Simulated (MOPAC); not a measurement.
**MNDOD run of NH+ (SMILES [NH+])**

Wanted: the energy of NH+. 

Program for the calculation: MOPAC 23.2.5.

9 further runs of the same task are left out: 3 that didn't finish, 6 set aside as unsound or not needed.

## 1. Starting point

NH+ has 2 atoms, charge +1, and is taken as a doublet. SMILES: `[NH+]`. Geometry: optimised at MNDOD.

Bond lengths: N1–H2 1.010 Å.

## 2. A single-point energy at MNDOD

The input, job.mop:

```
MNDOD CHARGE=1 DOUBLET 1SCF RHF AUX(PRECISION=9) THREADS=1
HN charge 1
[NH+]
N     -0.017298 1     0.004720 1     0.023985 1
H      0.004252 1    -0.015651 1     1.033440 1
```

On the command line:

```bash
$ mopac job.mop
```

job.out:

```text
MOPAC v23.2.5
MNDOD CALCULATION RESULTS
[...]
           Empirical Formula: H N  =     2 atoms
      MOLECULAR POINT GROUP   :   C*v
[...]
     SCF FIELD WAS ACHIEVED
[...]
          FINAL HEAT OF FORMATION =        367.53908 KCAL/MOL =    1537.78353 KJ/MOL
          COSMO AREA              =         43.91 SQUARE ANGSTROMS
          COSMO VOLUME            =         27.06 CUBIC ANGSTROMS
          IONIZATION POTENTIAL    =         23.382528 EV          STATE:   1 DOUBLET ????
          HOMO (SOMO) LUMO (EV)   =      -24.905 (-16.893)-12.140
          NO. OF FILLED LEVELS    =          2
          AND NO. OF OPEN LEVELS  =          1
          MOLECULAR WEIGHT        =         15.0146         POINT GROUP:  C*v
[...]
                             CARTESIAN COORDINATES
   1    N       -0.017298000     0.004720000     0.023985000
   2    H        0.004252000    -0.015651000     1.033440000
           Empirical Formula: H N  =     2 atoms
      MOLECULAR POINT GROUP   :   C*v
[...]
              NET ATOMIC CHARGES AND DIPOLE CONTRIBUTIONS
  ATOM NO.   TYPE          CHARGE      No. of ELECS.   s-Pop       p-Pop
    1          N           0.821960        4.1780     1.90875     2.26929
    2          H           0.178040        0.8220     0.82196
 DIPOLE           X         Y         Z       TOTAL
 POINT-CHG.     0.011    -0.011     0.538     0.538
 HYBRID         0.018    -0.017     0.840     0.840
 SUM            0.029    -0.028     1.377     1.378
[...]
 * JOB ENDED NORMALLY *
[...]
```

Run time: 0.04 s. Hardware: 1 thread of AMD EPYC 9R45 (Zen 5), shared host.

## 3. Summary of results

At MNDOD:

```
         quantity           value
heat of formation  367.5 kcal/mol
```
